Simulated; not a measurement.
in.yaml

```yaml
crystal:
  periodic: [false, false, false]
  atoms:
    - {symbol: O, position_ang: [0.000000, 0.018907, 1.734073]}
    - {symbol: C, position_ang: [0.000000, 0.033770, 0.585578]}
    - {symbol: P, position_ang: [0.000000, -0.067026, -1.087444]}
    - {symbol: H, position_ang: [0.000000, 1.357174, -1.086472]}
basis:
  gaussian: {orbitals: STO-3G}
magnetization: {spin_polarized: true, initial_magnetization: 0}
correlation: {method: ccsd_t, electrons: all}
```

```sh
$ dft run in.yaml --threads 1 --pin off --events-out ev --progress --plain --max-ram 2393MiB
```

Output:

```
248 factors; integrals over basis functions are off by at most 3.7e-5 eV
mean field evaluation 1: about -12206.3923 eV, gradient 2.0e1 eV
mean field evaluation 2: about -12206.4363 eV, gradient 2.1e1 eV
mean field evaluation 4: about -12208.8212 eV, gradient 1.4e0 eV
mean field evaluation 8: about -12208.8488 eV, gradient 3.3e-4 eV
mean field evaluation 16: about -12208.8506 eV, gradient 2.0e-1 eV
mean field evaluation 32: about -12208.7956 eV, gradient 2.2e-2 eV
mean field evaluation 64: about -12208.0963 eV, gradient 6.2e0 eV
mean field evaluation 96: about -12207.1584 eV, gradient 4.4e-3 eV
mean field evaluation 128: about -12207.1584 eV, gradient 8.4e-3 eV
mean field evaluation 160: about -12208.8539 eV, gradient 9.5e-2 eV
mean field evaluation 192: about -12208.8549 eV, gradient 6.1e-2 eV
mean field evaluation 224: about -12207.1584 eV, gradient 2.3e-3 eV
mean field -12208.85497300 eV, -448.6671447986 hartree, gradient 6.9e-6 eV, S^2 0.117390; 9 other end points of the search recorded, 0 dependent functions left out
determinant -12208.85497300 eV, -448.6671447986 hartree, with singles and doubles -12214.12831080 eV, -448.8609363885 hartree
determinant -12207.15843222 eV, -448.6047980749 hartree, with singles and doubles -12211.08473587 eV, -448.7490870728 hartree
determinant -12208.84695181 eV, -448.6668500252 hartree, with singles and doubles -12214.12339225 eV, -448.8607556352 hartree
determinant -12208.85497300 eV, -448.6671447986 hartree, with singles and doubles -12214.12707489 eV, -448.8608909696 hartree
determinant -12208.84695181 eV, -448.6668500252 hartree, with singles and doubles -12214.12381507 eV, -448.8607711733 hartree
reference -12208.84695181 eV, -448.6668500252 hartree; 15, 15 occupied and 5, 5 virtual orbitals, 248 factors
second order -4.95234983 eV of doubles, -0.00000000 eV of singles
cycle   1  -5.27686490 eV  change   -1.6e-6 eV  update   1.0e-6
perturbative correction -0.31942798 eV, -0.0117387616 hartree
Total energy: -12214.44324468 eV, -448.8725099950 hartree
```

Ran on 1 thread of AMD EPYC 7B13, shared host: 1.7 s wall, 0.09 GiB peak host memory.
